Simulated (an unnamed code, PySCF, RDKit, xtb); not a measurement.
**Which structure has the formula PNHF−?**

Only the formula PNHF− is given (charge -1, odd number of electrons). Aim: find the structure of lowest free energy at 298.15 K, then its properties.

The funnel: GFN2-xTB relaxations, single points with a density functional, relaxations at r2SCAN-D4/def2-SVPD, harmonic vibrations, and a last energy at a higher level. All values are calculated.

3 further runs of the same task are left out: 3 set aside as unsound or not needed.

## 1. Candidates

All bonding patterns within simple valence rules are listed by program: one Lewis structure each, at most two rings and one unusual centre or charged pair. O–O, O–halogen and N–halogen bonds and N–N–N chains are not drawn. That gives 3 candidates.

| label | SMILES | spin |
| --- | --- | --- |
| c113 | [N-]=[P@H]F | doublet |
| c137 | [N-]=[P@@H]F | doublet |
| c269 | [NH][P-]F | doublet |

Candidates are built by distance geometry, with a force field where one applies, in up to four conformers (letters a to d). 12 starts with atoms placed at random are added, to find patterns that the rules miss.

Q: Predict the outcome of this search (final energies at CCSD(T)/def2-SVPD + MP2/def2-TZVPPD - MP2/def2-SVPD).

| quantity | value |
| --- | --- |
| lowest structure found | [NH][P-]F, doublet, C1 |
| next finalist | [N][PH][F] ‡, doublet, 17.6 kcal/mol higher in G |
| share at equilibrium, among the finalists | 100.0 % |
| harmonic wavenumbers, lowest and highest (r2SCAN-D4/def2-SVPD) | 270 and 3409 cm⁻¹ |
| rotational constants, same geometry | 0.9624, 0.2549, 0.204 cm⁻¹ |
| HOMO energy (highest over α and β) (PBE0/def2-TZVPD) | 0.94 eV |
| LUMO energy (lowest over α and β) (PBE0/def2-TZVPD) | 4.21 eV |
| lowest excitation (TD-PBE0/def2-SVPD) | 2.98 eV (f = 0.000) |
| strongest of the states computed, same level | 4.13 eV (f = 0.021) |
| vertical detachment energy | 1.32 eV |
| vertical quartet less doublet | +4.65 eV |

`[NH][P-]F` comes out lowest. Among the finalists first place is clear (17.6 kcal/mol); structures outside the list aren't covered. GFN2-xTB, HF/STO-3G, r2SCAN-D4/def2-SVPD, r2SCAN-D4/def2-SVPD, relaxed, HF/def2-SVPD and MP2/def2-SVPD already put its bonding pattern lowest among the structures in one piece. In an anion, excitations above the detachment energy lie in the continuum and hang on the basis, so they needn't be bound states. The stability test raises a flag; for an open shell a flag towards a general spinor solution can be the free rotation of the spin. Lowest found is not proven lowest: the search is finite, and each finalist counts with one conformer.

‡ marks the bonded skeleton alone, with all bonds drawn single: no Lewis structure was assigned that passes a check against the bond lengths.
